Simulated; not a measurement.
1T (CdI2-type) PtS₂, treated with PBEsol-D3(BJ) (plane waves, PAW).

The input as run:

Input:
```yaml
crystal:
  lattice:
    - [1.779816131, -3.0827319671, 0.0]
    - [1.779816131, 3.0827319671, 0.0]
    - [0.0, 0.0, 4.3858966772]
  atoms:
    - { symbol: Pt, position: [0.0, 0.0, 0.0] }
    - { symbol: S, position: [0.3333333333, 0.6666666667, 0.2709749086] }
    - { symbol: S, position: [0.6666666667, 0.3333333333, 0.7290250914] }
basis:
  ecutwfc: 520
  ecutrho_ratio: 4
  xc_grid: 2
kpoints:
  mp_grid: { grid: [12, 12, 8] }
  band_path:
    path:
      - [0.0, 0.0, 0.0]
      - [0.05, 0.0, 0.0]
      - [0.1, 0.0, 0.0]
      - [0.15, 0.0, 0.0]
      - [0.2, 0.0, 0.0]
      - [0.25, 0.0, 0.0]
      - [0.3, 0.0, 0.0]
      - [0.35, 0.0, 0.0]
      - [0.4, 0.0, 0.0]
      - [0.45, 0.0, 0.0]
      - [0.5, 0.0, 0.0]
      - [0.466667, 0.066667, 0.0]
      - [0.433333, 0.133333, 0.0]
      - [0.4, 0.2, 0.0]
      - [0.366667, 0.266667, 0.0]
      - [0.333333, 0.333333, 0.0]
      - [0.305556, 0.305556, 0.0]
      - [0.277778, 0.277778, 0.0]
      - [0.25, 0.25, 0.0]
      - [0.222222, 0.222222, 0.0]
      - [0.194444, 0.194444, 0.0]
      - [0.166667, 0.166667, 0.0]
      - [0.138889, 0.138889, 0.0]
      - [0.111111, 0.111111, 0.0]
      - [0.083333, 0.083333, 0.0]
      - [0.055556, 0.055556, 0.0]
      - [0.027778, 0.027778, 0.0]
      - [0.0, 0.0, 0.083333]
      - [0.0, 0.0, 0.166667]
      - [0.0, 0.0, 0.25]
      - [0.0, 0.0, 0.333333]
      - [0.0, 0.0, 0.416667]
      - [0.0, 0.0, 0.5]
      - [0.05, 0.0, 0.5]
      - [0.1, 0.0, 0.5]
      - [0.15, 0.0, 0.5]
      - [0.2, 0.0, 0.5]
      - [0.25, 0.0, 0.5]
      - [0.3, 0.0, 0.5]
      - [0.35, 0.0, 0.5]
      - [0.4, 0.0, 0.5]
      - [0.45, 0.0, 0.5]
      - [0.5, 0.0, 0.5]
      - [0.466667, 0.066667, 0.5]
      - [0.433333, 0.133333, 0.5]
      - [0.4, 0.2, 0.5]
      - [0.366667, 0.266667, 0.5]
      - [0.333333, 0.333333, 0.5]
      - [0.305556, 0.305556, 0.5]
      - [0.277778, 0.277778, 0.5]
      - [0.25, 0.25, 0.5]
      - [0.222222, 0.222222, 0.5]
      - [0.194444, 0.194444, 0.5]
      - [0.166667, 0.166667, 0.5]
      - [0.138889, 0.138889, 0.5]
      - [0.111111, 0.111111, 0.5]
      - [0.083333, 0.083333, 0.5]
      - [0.055556, 0.055556, 0.5]
      - [0.027778, 0.027778, 0.5]
      - [0.5, 0.0, 0.416667]
      - [0.5, 0.0, 0.333333]
      - [0.5, 0.0, 0.25]
      - [0.5, 0.0, 0.166667]
      - [0.5, 0.0, 0.083333]
      - [0.333333, 0.333333, 0.416667]
      - [0.333333, 0.333333, 0.333333]
      - [0.333333, 0.333333, 0.25]
      - [0.333333, 0.333333, 0.166667]
      - [0.333333, 0.333333, 0.083333]
    npoints: 1
hamiltonian:
  xc: pbesol
  dispersion: d3bj
  pseudopotentials: { kind: paw }
scf:
  occupations: { method: fermi_dirac, width: 0.01 }
  convergence: { dr2_threshold: 0.0000000003 }
output:
  forces: true
  stress: true
  eigenvalues: true
  write_bands: true
```

Output (set-up and result lines):

```
Crystal: 3 atoms, lattice volume = 48.128 Å³
Basis set: ecut = 520 eV, 1301 PW (Γ), exchange–correlation on 54×54×72 points (8 copies of the dense FFT grid, shifted against one another)
Bands: 19, of which v1, the nominal top of the filled ones, is band 15 counted from 1 (14 counted from 0)
Symmetry: 12 space group operations
Space group: P-3m1 (ITA 164), of the structure as read, at distance tolerance 3.6e-5 Å
k-points: 131 of 1152
Functional: x = pbesol(κ = 0.804, μ = 0.12345679012345678), c = pbesol(β = 0.046)
SCF iter   1: F=—  HF=-14156.085223 eV  |F-HF|=—  |Δ(HF+E_count)|=         —  Δρ=4.90e-3  dr2=1.19e-2
SCF iter   2: F=—  HF=-14156.083567 eV  |F-HF|=—  |Δ(HF+E_count)|=   1.66e-3  Δρ=2.78e-3  dr2=4.19e-3
  ...
SCF iter   6: F=—  HF=-14156.082661 eV  |F-HF|=—  |Δ(HF+E_count)|=   1.48e-7  Δρ=3.61e-6  dr2=6.42e-9
SCF iter   7: F=-14156.082661 eV  HF=-14156.082661 eV  |F-HF|=6.91e-11  |Δ(HF+E_count)|=   3.34e-9  Δρ=7.02e-7  dr2=2.69e-10
SCF 1 converged in 7 iterations: F = -14156.082661 eV  dr2 = 2.69e-10
SCF converged after 7 iterations
Free energy (F): -14156.082661 eV
Internal energy: -14156.082570 eV  (E = F + TS)
E sigma→0 (E₀):  -14156.082616 eV
Fermi energy:    13.763805 eV
--- Forces (eV/Å), atoms counted from 1 ---
  atom   1  Pt     0.00000000     0.00000000     0.00000000
  atom   2  S      0.00000000    -0.00000000     0.00107864
  atom   3  S      0.00000000     0.00000000    -0.00107864
--- Stress (GPa, compression-positive) ---
        0.004181       0.000000      -0.000000
        0.000000       0.004181       0.000000
       -0.000000      -0.000000      -0.002296
  P = ⅓ Tr σ = 0.0020 GPa (0.020 kbar)
```

The PAW data were made under PBE.

Note: the gap of the solid is closed in this run. Note: this level leaves the solid without a gap, although one is measured. The cell is the level's own, nearly free of stress, and its layers lie much closer together (c = 4.39 Å) than in the real crystal, which favours the closing of the gap. So the result isn't that of this functional at the measured structure.
